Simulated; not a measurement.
# C3H6FN: ladder of methods at one geometry in Python

How do the methods compare on C3H6FN, in result and in cost? Aim: a ladder of methods at one geometry, for C3H6FN, run from a script. SMILES: NC/C=C/F.

Computed with an electronic-structure code, driven from Python. The levels of theory stand in the script.

## Step 1: The structure

Bond lengths: N1–C2 1.453 Å, C2–C3 1.491 Å, C3–C4 1.334 Å, C4–F5 1.345 Å, N1–H6 1.019 Å, N1–H7 1.018 Å, C2–H8 1.096 Å, C2–H9 1.095 Å, C3–H10 1.086 Å, C4–H11 1.081 Å. Angles (14 of 15 angles, heavy atoms first): N1–C2–C3 110.6°, C2–C3–C4 123.9°, C3–C4–F5 121.2°, N1–C2–H8 109.1°, N1–C2–H9 109.3°, C3–C2–H8 111.4°, C3–C2–H9 109.3°, C2–N1–H6 109.4°, C2–N1–H7 109.8°, C2–C3–H10 117.8°, C4–C3–H10 118.3°, C3–C4–H11 127.4°, F5–C4–H11 111.4°, H8–C2–H9 107.0°.

No structure file is read: the coordinates are typed or built in the script.

## Step 2: The script

The input, c3h6fn.py:

```python
"""C3H6FN at several levels of theory."""

from pathlib import Path

import dft as az
import numpy as np

GEOMETRY = """
N    -1.76260    0.42600    0.11110
C    -0.60820    0.08530   -0.70310
C     0.65170    0.25040    0.07680
C     1.51300   -0.73920    0.31710
F     2.64310   -0.52570    1.01470
H    -1.77130   -0.15620    0.94730
H    -1.68740    1.38990    0.43030
H    -0.72010   -0.94070   -1.07070
H    -0.57950    0.73930   -1.58100
H     0.89190    1.24280    0.44760
H     1.42920   -1.77190    0.01000
"""


def main() -> None:
    molecule = az.Crystal.molecule()
    for line in GEOMETRY.strip().splitlines():
        symbol, *xyz = line.split()
        molecule = molecule.atom(symbol, [float(v) for v in xyz])

    calculation = molecule.calculation().basis(gaussian="cc-pVDZ")

    print("functional    E (Ha)        dipole (D)   HOMO (eV)  LUMO (eV)")
    for name in ["hf", "pbe0", "cam_b3lyp", "b3lyp", "r2scan0"]:
        rep = calculation.functional(name).forces().orbitals().run(threads=1, runs_dir="runs").report
        lines = Path(rep["orbitals_path"]).read_text().splitlines()
        field_of = lambda key: [line.split("=")[1].strip() for line in lines if line.startswith(key)]
        orbitals = [(27.211386 * float(e), s, float(n)) for e, s, n in zip(field_of("Ene="), field_of("Spin="), field_of("Occup="))]
        homo = max(e for e, _, n in orbitals if n > 0.5)
        lumo = min(e for e, _, n in orbitals if n < 0.5)
        dipole = 4.803205 * np.linalg.norm(rep["charge_distribution"]["dipole_moment_e_ang"])
        print(f"{name:10s} {rep['free_energy_ev'] / 27.211386246:14.6f} {dipole:9.3f} {homo:11.3f} {lumo:10.3f}")


if __name__ == "__main__":
    main()
```

## Step 3: The run

On the command line:

```sh
python c3h6fn.py
```

What it wrote:

```text
functional    E (Ha)        dipole (D)   HOMO (eV)  LUMO (eV)
hf            -270.961205     0.544      -9.787      4.547
pbe0          -272.196773     0.398      -6.561      0.621
cam_b3lyp     -272.373883     0.367      -7.937      1.815
b3lyp         -272.495491     0.403      -6.280      0.398
r2scan0       -272.321340     0.437      -6.791      0.715
```

It took 24 s on 1 thread of Arm Neoverse V1, shared host; peak memory 0.28 GiB.

## Step 4: The engine's runs

The 5 runs, in the order started:

```
run  functional  energy (eV)  SCF cycles  CPU time (s)
  1          hf   -7373.2300          13           1.7
  2        pbe0   -7406.8515          18           4.4
  3   cam_b3lyp   -7411.6709          18             5
  4       b3lyp   -7414.9801          18           4.5
  5     r2scan0   -7410.2412          18           8.1
```

Totals under unlike functionals or potentials can't be compared directly.

The fields below are those of run 1.

## Step 5: Orbitals and fields

The fields below are evaluated on a grid from the run's orbitals.

Frontier orbitals at Hartree-Fock/cc-pVDZ, with the share of their density that lies nearest to each atom:

```
orbital  energy (eV)                                                       lies on
   HOMO        -9.79                       C3, C4 about 31 % each; N1 16 %; F5 7 %
   LUMO         4.55  C3, C4 about 22 % each; H7 12 %; H6, H10, H11 about 8 % each
```

ELF in a plane through or near 5 of the atoms.

Values, 10 rows by 14 columns:
```
0.00 0.00 0.00 0.00 0.00 0.00 0.00 0.00 0.00 0.00 0.00 0.00 0.00 0.00
0.00 0.00 0.00 0.00 0.00 0.00 0.00 0.00 0.00 0.00 0.00 0.00 0.00 0.00
0.00 0.00 0.00 0.04 0.01 0.01 0.44 0.21 0.00 0.16 0.11 0.00 0.00 0.00
0.00 0.00 0.20 0.71 0.58 0.03 0.80 0.53 0.18 0.97 0.90 0.08 0.00 0.00
0.00 0.00 0.55 0.72 0.75 0.59 0.49 0.46 0.42 0.86 0.75 0.15 0.00 0.00
0.00 0.00 0.28 0.45 0.32 0.44 0.58 0.76 0.84 0.38 0.92 0.62 0.00 0.00
0.00 0.00 0.00 0.15 0.99 0.90 0.04 0.86 0.68 0.32 0.84 0.34 0.00 0.00
0.00 0.00 0.00 0.25 0.94 0.54 0.10 0.99 0.98 0.05 0.00 0.00 0.00 0.00
0.00 0.00 0.00 0.00 0.01 0.00 0.01 0.64 0.50 0.01 0.00 0.00 0.00 0.00
0.00 0.00 0.00 0.00 0.00 0.00 0.00 0.00 0.00 0.00 0.00 0.00 0.00 0.00
```
The map spans 10.8 Å across and 8.2 Å up, centred on the molecule. Atoms in the plane (x, y in Å): N1 (1.8, 0.1), C4 (-1.7, -0.1), F5 (-2.8, 0.7), H7 (2.0, 1.0), H8 (0.5, -1.5).

log10 of the density (e/Å³) in the same plane.

Ten even steps from ' ' (-4.0) to '@' (1.2):
```
                                                        
                                                        
                      ......                            
                  ....::::::::............              
        ..::------::----====----::------::....          
      ..--==++++++====++++++====--==++====--::          
      --++**####**++++******++==++******++==--..        
    ..==**%%@@@@%%******####**++**######**==--::        
    ..==**%%@@@@%%############**####%%%%**++==::        
    ..--++##%%%%%%@@@@%%%%########%%%%%%##++==--        
      --++****####@@@@##########%%%%%%%%##++==--        
      ..--==++**##%%####**##############**++==::        
        ::--==**######**++**######******++==--..        
        ..--==++******++++**######++++====--::          
        ..::--==++++======++******++==--::..            
          ..::::----------==++++==----::                
              ..........::--------::::..                
                        ....::::....                    
                                                        
                                                        
```
The map spans 10.8 Å across and 8.2 Å up, centred on the molecule. Atoms in the plane (x, y in Å): N1 (1.8, 0.1), C4 (-1.7, -0.1), F5 (-2.8, 0.7), H7 (2.0, 1.0), H8 (0.5, -1.5).

On the surface of density 0.002 e/bohr³ the electrostatic potential runs from -1.72 V near N1 to 1.39 V near H7.

## Step 6: Outcome

| quantity | value |
| --- | --- |
| runs compared | 5 |
| HOMO-LUMO gap of the mean field (Hartree-Fock/cc-pVDZ) | 14.33 eV |

In CPU time, run 5 (r2scan0) cost about 4.7 times as much as run 1 (hf). Reading the output:
- The geometry is a force-field or estimated start, not a minimum of this method, and the basis set is short of its limit. A lower total doesn't mark the better method: functionals have no common bound, and MP2 and coupled cluster aren't variational.
- b3lyp holds the VWN-RPA fit, as in Gaussian; the form of ORCA and Turbomole is b3lyp5.
- Levels such as HOMO and LUMO are orbital energies: with these approximate functionals they aren't the ionisation energy and electron affinity, and their gap isn't the fundamental gap.
